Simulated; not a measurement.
A geometry optimisation was started from the structure below. [LiF]+, multiplicity 2.

```xyz
2

Li    -0.4035    -0.3339    -0.5520
F      0.4035     0.3339     0.5520
```
Charge +1, spin multiplicity 2.

Task: Describe the outcome of relaxing it with Hartree-Fock/6-31G, unrestricted.

Result: After 6 energy evaluations the energy has fallen by 20.3 kcal/mol and the intended bonds are there. The end point (C∞v): minimum.

Final geometry:
Bond lengths (Å): Li1–F2 2.112.

No other multiplicity that converged ends lower. At the end point <S²> = 0.75. Bonds are judged by distance (1.2 times the sum of covalent radii, 1.32 for bridging hydrogen, 1.5 where pieces are held stiffly; atoms across a flat four-ring of two O, N, S or halogen bridges, and doubly bridged s-block atoms, are not joined).
